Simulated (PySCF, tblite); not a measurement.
# C3H15N2S+, an ion with solvent molecules: infrared bands, interaction energy and NMR shifts, part 2 of 4

tblite 0.8.0 and PySCF 2.14.0. Atoms count from 0, parts from 1.

### Step 4. Interaction energy: PBE0-D3(BJ)/def2-SVPD

What the job is given:

```
{"job": {"kind": "inter", "xc": "PBE0", "basis": "def2-SVPD", "disp": "d3bj", "pairs": true}, "charge": 1, "multiplicity": 1, "parts": [{"atoms": "0-12", "charge": 1, "multiplicity": 1}, {"atoms": "13-16", "charge": 0, "multiplicity": 1}, {"atoms": "17-20", "charge": 0, "multiplicity": 1}]}
C     -0.599663     0.681415    -0.323082
S     -0.103587    -0.176234     1.179890
C     -0.802585    -1.798301     0.800267
C      1.632840    -0.514349     0.801081
H     -0.233361     1.701698    -0.278983
H     -0.189540     0.160436    -1.182515
H     -1.699750     0.680570    -0.349553
H     -1.883168    -1.697131     0.779427
H     -0.428775    -2.126884    -0.165619
H     -0.518565    -2.495782     1.582006
H      1.692976    -0.980679    -0.180857
H      2.177260     0.424749     0.817743
H      2.033902    -1.170411     1.567420
N      0.937242    -1.806504    -2.083893
H      1.390250    -2.711685    -1.988871
H      1.569790    -1.240393    -2.643488
H      0.121164    -1.966101    -2.668849
N     -3.636137     0.503816    -0.200391
H     -4.119942    -0.333260    -0.509970
H     -3.931610     1.248236    -0.824591
H     -4.009464     0.735236     0.715036
```

With the program's defaults for keys left out, this is: PBE0-D3(BJ)/def2-SVPD interaction energy, counterpoise and uncorrected, gas phase.

Output:

```text
part 1, own basis, geometry of the cluster
coarse grid: 10464 points
cycle   1  E = -517.0922872321  dE =  4.453e-01  |g| = 3.169e-01  |ddm| = 4.067e+00
cycle   2  E = -517.0886610963  dE =  3.626e-03  |g| = 3.407e-01  |ddm| = 1.003e+00
cycle   3  E = -517.1193640008  dE = -3.070e-02  |g| = 2.645e-02  |ddm| = 5.305e-01
cycle   4  E = -517.1195283032  dE = -1.643e-04  |g| = 1.263e-02  |ddm| = 7.279e-02
cycle   5  E = -517.1195729605  dE = -4.466e-05  |g| = 1.599e-03  |ddm| = 2.600e-02
cycle   6  E = -517.1195736229  dE = -6.625e-07  |g| = 4.597e-04  |ddm| = 3.257e-03
final grid: 93720 points
cycle   7  E = -517.1735086330  dE = -3.287e-05  |g| = 8.816e-03  |ddm| = 7.596e-02
cycle   8  E = -517.1735013034  dE =  7.330e-06  |g| = 1.030e-02  |ddm| = 2.317e-02
cycle   9  E = -517.1735282879  dE = -2.698e-05  |g| = 5.018e-04  |ddm| = 1.259e-02
cycle  10  E = -517.1735283684  dE = -8.051e-08  |g| = 7.432e-05  |ddm| = 1.250e-03
cycle  11  E = -517.1735283700  dE = -1.560e-09  |g| = 2.496e-05  |ddm| = 1.889e-04
cycle  12  E = -517.1735283702  dE = -1.655e-10  |g| = 5.250e-06  |ddm| = 5.553e-05
converged SCF energy = -517.1735283702

part 2, own basis, geometry of the cluster
coarse grid: 2928 points
cycle   1  E = -56.4241627913  dE = -1.018e-01  |g| = 3.428e-01  |ddm| = 1.788e+00
cycle   2  E = -56.4028548321  dE =  2.131e-02  |g| = 4.662e-01  |ddm| = 1.073e+00
cycle   3  E = -56.4514323664  dE = -4.858e-02  |g| = 1.575e-02  |ddm| = 5.250e-01
cycle   4  E = -56.4514859973  dE = -5.363e-05  |g| = 2.125e-03  |ddm| = 1.316e-02
cycle   5  E = -56.4514869309  dE = -9.336e-07  |g| = 2.946e-04  |ddm| = 4.378e-03
final grid: 27112 points
cycle   6  E = -56.4533918981  dE = -3.598e-06  |g| = 5.389e-03  |ddm| = 1.322e-02
cycle   7  E = -56.4533865859  dE =  5.312e-06  |g| = 7.367e-03  |ddm| = 1.309e-02
cycle   8  E = -56.4533982430  dE = -1.166e-05  |g| = 7.694e-05  |ddm| = 7.737e-03
cycle   9  E = -56.4533982444  dE = -1.382e-09  |g| = 2.015e-05  |ddm| = 1.155e-04
cycle  10  E = -56.4533982445  dE = -1.085e-10  |g| = 1.172e-06  |ddm| = 2.201e-05
converged SCF energy = -56.4533982445

part 3, own basis, geometry of the cluster
coarse grid: 2928 points
cycle   1  E = -56.4242852503  dE = -1.002e-01  |g| = 3.438e-01  |ddm| = 1.793e+00
cycle   2  E = -56.4030233937  dE =  2.126e-02  |g| = 4.667e-01  |ddm| = 1.079e+00
cycle   3  E = -56.4516587763  dE = -4.864e-02  |g| = 1.554e-02  |ddm| = 5.272e-01
cycle   4  E = -56.4517109700  dE = -5.219e-05  |g| = 2.142e-03  |ddm| = 1.321e-02
cycle   5  E = -56.4517119183  dE = -9.483e-07  |g| = 2.985e-04  |ddm| = 4.525e-03
final grid: 27112 points
cycle   6  E = -56.4534493465  dE = -3.954e-06  |g| = 5.300e-03  |ddm| = 1.251e-02
cycle   7  E = -56.4534442995  dE =  5.047e-06  |g| = 7.213e-03  |ddm| = 1.315e-02
cycle   8  E = -56.4534554629  dE = -1.116e-05  |g| = 7.957e-05  |ddm| = 7.564e-03
cycle   9  E = -56.4534554644  dE = -1.535e-09  |g| = 2.046e-05  |ddm| = 1.488e-04
cycle  10  E = -56.4534554646  dE = -1.148e-10  |g| = 1.208e-06  |ddm| = 2.147e-05
converged SCF energy = -56.4534554646

part 1, own basis, relaxed alone
coarse grid: 10464 points
cycle   1  E = -517.0924139813  dE =  4.323e-01  |g| = 3.211e-01  |ddm| = 4.061e+00
cycle   2  E = -517.0884578281  dE =  3.956e-03  |g| = 3.459e-01  |ddm| = 1.011e+00
cycle   3  E = -517.1202045486  dE = -3.175e-02  |g| = 2.627e-02  |ddm| = 5.343e-01
cycle   4  E = -517.1203656408  dE = -1.611e-04  |g| = 1.264e-02  |ddm| = 7.087e-02
cycle   5  E = -517.1204103868  dE = -4.475e-05  |g| = 1.603e-03  |ddm| = 2.561e-02
cycle   6  E = -517.1204110570  dE = -6.702e-07  |g| = 4.406e-04  |ddm| = 3.205e-03
final grid: 93720 points
cycle   7  E = -517.1739960188  dE = -2.600e-05  |g| = 8.683e-03  |ddm| = 7.221e-02
cycle   8  E = -517.1739888144  dE =  7.204e-06  |g| = 1.014e-02  |ddm| = 2.264e-02
cycle   9  E = -517.1740149775  dE = -2.616e-05  |g| = 4.786e-04  |ddm| = 1.226e-02
cycle  10  E = -517.1740150512  dE = -7.367e-08  |g| = 6.008e-05  |ddm| = 1.130e-03
cycle  11  E = -517.1740150521  dE = -9.347e-10  |g| = 2.519e-05  |ddm| = 1.459e-04
converged SCF energy = -517.1740150521

part 2, own basis, relaxed alone
coarse grid: 2928 points
cycle   1  E = -56.4238227712  dE = -9.698e-02  |g| = 3.461e-01  |ddm| = 1.803e+00
cycle   2  E = -56.4025942669  dE =  2.123e-02  |g| = 4.683e-01  |ddm| = 1.083e+00
cycle   3  E = -56.4514400465  dE = -4.885e-02  |g| = 1.516e-02  |ddm| = 5.284e-01
cycle   4  E = -56.4514897051  dE = -4.966e-05  |g| = 2.177e-03  |ddm| = 1.334e-02
cycle   5  E = -56.4514906843  dE = -9.792e-07  |g| = 3.064e-04  |ddm| = 4.727e-03
final grid: 27112 points
cycle   6  E = -56.4534449983  dE = -3.450e-06  |g| = 5.372e-03  |ddm| = 1.044e-02
cycle   7  E = -56.4534398717  dE =  5.127e-06  |g| = 7.299e-03  |ddm| = 1.361e-02
cycle   8  E = -56.4534512834  dE = -1.141e-05  |g| = 6.474e-05  |ddm| = 7.640e-03
cycle   9  E = -56.4534512844  dE = -1.047e-09  |g| = 1.923e-05  |ddm| = 1.487e-04
cycle  10  E = -56.4534512845  dE = -9.481e-11  |g| = 1.068e-06  |ddm| = 1.902e-05
converged SCF energy = -56.4534512845

part 3, own basis, relaxed alone: E = -56.4534512845 (as before)

cluster
final grid: 147936 points
cycle   1  E = -630.1117936131  dE = -2.354e-02  |g| = 4.364e-02  |ddm| = 5.095e+00
cycle   2  E = -630.1121964286  dE = -4.028e-04  |g| = 2.767e-02  |ddm| = 4.655e-01
cycle   3  E = -630.1123735652  dE = -1.771e-04  |g| = 9.732e-03  |ddm| = 6.790e-02
cycle   4  E = -630.1123979954  dE = -2.443e-05  |g| = 1.543e-03  |ddm| = 2.044e-02
cycle   5  E = -630.1123985953  dE = -5.999e-07  |g| = 5.471e-04  |ddm| = 5.237e-03
cycle   6  E = -630.1123986739  dE = -7.860e-08  |g| = 9.740e-05  |ddm| = 1.216e-03
cycle   7  E = -630.1123986761  dE = -2.176e-09  |g| = 3.156e-05  |ddm| = 2.352e-04
cycle   8  E = -630.1123986764  dE = -2.452e-10  |g| = 6.477e-06  |ddm| = 9.913e-05
converged SCF energy = -630.1123986764

part 1 in the basis of the cluster
final grid: 147936 points
cycle   1  E = -517.1751892827  dE = -1.648e-03  |g| = 2.629e-03  |ddm| = 3.386e+00
cycle   2  E = -517.1751913662  dE = -2.084e-06  |g| = 1.056e-03  |ddm| = 1.637e-01
cycle   3  E = -517.1751915710  dE = -2.047e-07  |g| = 6.313e-04  |ddm| = 8.303e-03
cycle   4  E = -517.1751916801  dE = -1.091e-07  |g| = 5.035e-05  |ddm| = 1.783e-03
cycle   5  E = -517.1751916806  dE = -5.250e-10  |g| = 2.526e-05  |ddm| = 1.705e-04
converged SCF energy = -517.1751916806

part 2 in the basis of the cluster
final grid: 147936 points
cycle   1  E = -56.4554824614  dE = -2.076e-03  |g| = 4.602e-03  |ddm| = 2.665e+00
cycle   2  E = -56.4554941560  dE = -1.169e-05  |g| = 2.135e-03  |ddm| = 3.043e-01
cycle   3  E = -56.4554945821  dE = -4.261e-07  |g| = 1.790e-03  |ddm| = 2.397e-02
cycle   4  E = -56.4554952770  dE = -6.949e-07  |g| = 1.810e-05  |ddm| = 7.317e-03
cycle   5  E = -56.4554952773  dE = -2.797e-10  |g| = 6.075e-06  |ddm| = 2.911e-04
converged SCF energy = -56.4554952773

part 3 in the basis of the cluster
final grid: 147936 points
cycle   1  E = -56.4550749006  dE = -1.619e-03  |g| = 4.277e-03  |ddm| = 2.004e+00
cycle   2  E = -56.4550845864  dE = -9.686e-06  |g| = 2.502e-03  |ddm| = 1.734e-01
cycle   3  E = -56.4550855193  dE = -9.329e-07  |g| = 1.582e-03  |ddm| = 1.085e-02
cycle   4  E = -56.4550860669  dE = -5.476e-07  |g| = 1.924e-05  |ddm| = 5.831e-03
cycle   5  E = -56.4550860672  dE = -2.383e-10  |g| = 8.176e-06  |ddm| = 1.405e-04
converged SCF energy = -56.4550860672

parts 1 and 2 in the basis of the cluster
final grid: 147936 points
cycle   1  E = -573.6453055566  dE = -1.242e-02  |g| = 3.049e-02  |ddm| = 4.537e+00
cycle   2  E = -573.6455074706  dE = -2.019e-04  |g| = 1.866e-02  |ddm| = 3.653e-01
cycle   3  E = -573.6455887771  dE = -8.131e-05  |g| = 6.172e-03  |ddm| = 4.760e-02
cycle   4  E = -573.6455981830  dE = -9.406e-06  |g| = 1.104e-03  |ddm| = 1.211e-02
cycle   5  E = -573.6455984594  dE = -2.765e-07  |g| = 4.309e-04  |ddm| = 3.074e-03
cycle   6  E = -573.6455985048  dE = -4.532e-08  |g| = 6.909e-05  |ddm| = 8.747e-04
cycle   7  E = -573.6455985058  dE = -1.032e-09  |g| = 2.397e-05  |ddm| = 1.753e-04
cycle   8  E = -573.6455985059  dE = -1.332e-10  |g| = 5.015e-06  |ddm| = 9.406e-05
converged SCF energy = -573.6455985059

parts 1 and 3 in the basis of the cluster
final grid: 147936 points
cycle   1  E = -573.6441036539  dE = -1.419e-02  |g| = 3.104e-02  |ddm| = 4.079e+00
cycle   2  E = -573.6443116576  dE = -2.080e-04  |g| = 2.096e-02  |ddm| = 3.030e-01
cycle   3  E = -573.6444114646  dE = -9.981e-05  |g| = 7.785e-03  |ddm| = 4.892e-02
cycle   4  E = -573.6444273730  dE = -1.591e-05  |g| = 1.104e-03  |ddm| = 1.573e-02
cycle   5  E = -573.6444277280  dE = -3.551e-07  |g| = 2.058e-04  |ddm| = 3.614e-03
cycle   6  E = -573.6444277391  dE = -1.105e-08  |g| = 5.289e-05  |ddm| = 5.349e-04
cycle   7  E = -573.6444277398  dE = -6.780e-10  |g| = 1.965e-05  |ddm| = 1.431e-04
converged SCF energy = -573.6444277398

parts 2 and 3 in the basis of the cluster
final grid: 147936 points
cycle   1  E = -112.9096735460  dE = -3.678e-03  |g| = 7.900e-03  |ddm| = 3.371e+00
cycle   2  E = -112.9096907568  dE = -1.721e-05  |g| = 6.810e-03  |ddm| = 3.597e-01
cycle   3  E = -112.9097001535  dE = -9.397e-06  |g| = 2.050e-03  |ddm| = 2.445e-02
cycle   4  E = -112.9097010868  dE = -9.333e-07  |g| = 1.879e-04  |ddm| = 1.621e-02
cycle   5  E = -112.9097010957  dE = -8.932e-09  |g| = 1.468e-05  |ddm| = 1.209e-03
cycle   6  E = -112.9097010958  dE = -7.978e-11  |g| = 1.058e-05  |ddm| = 1.495e-04
converged SCF energy = -112.9097010958

Interaction energy (kcal/mol)
  counterpoise      -19.614
  uncorrected       -22.983
  dispersion part    -2.906
  deformation         0.291
  binding           -19.323

Decomposition of the uncorrected value (kcal/mol)
  electrostatic     -31.216
  Pauli              26.293
  orbital           -15.153
  dispersion         -2.906

Charge of each part in the cluster: 0.928 0.034 0.039

Pairs (kcal/mol): 1-2 -11.025, 1-3 -10.081, 2-3 0.515
  two-body sum -20.591, many-body rest 0.976
```

Wall time 1.9 min (1 thread of Intel Xeon 6975P-C, shared host); peak memory 0.66 GiB.

Contacts at this geometry (a selection, picked against the atoms' radii; other short pairs can be missing):

```
    atoms  distance (Å)  kind (by distance and angle)  angle (°)
 H6···N17          1.95            weak hydrogen bond        172
H10···N13          2.21            weak hydrogen bond        157
 H8···N13          2.38            weak hydrogen bond        151
 H5···N13          2.44            weak hydrogen bond        149
```

The decomposition goes in steps from the parts' own densities: electrostatics between them unchanged, then the rise on making their orbitals orthogonal (called Pauli here; it holds the exchange-correlation between the parts too, so it can be small or negative at long range), then orbital relaxation, then the dispersion term. Charges of the parts share the cluster's density out in proportion to the parts' own densities.

The SCF energies in the log hold no dispersion term; the tabulated energies do.

The parts:

```
part     SMILES  deformation (kcal/mol)  HOMO alone (eV)  charge in the cluster (e)
   1  C[S+](C)C                    0.26           -14.53                      0.928
   2          N                    0.03            -7.63                      0.034
   3          N                    0.00            -7.63                      0.039
```

0.29 electrons are displaced on forming the cluster; the change lies nearest to H6 8 %; C0 8 %.

(Continued in part 3 of 4.)
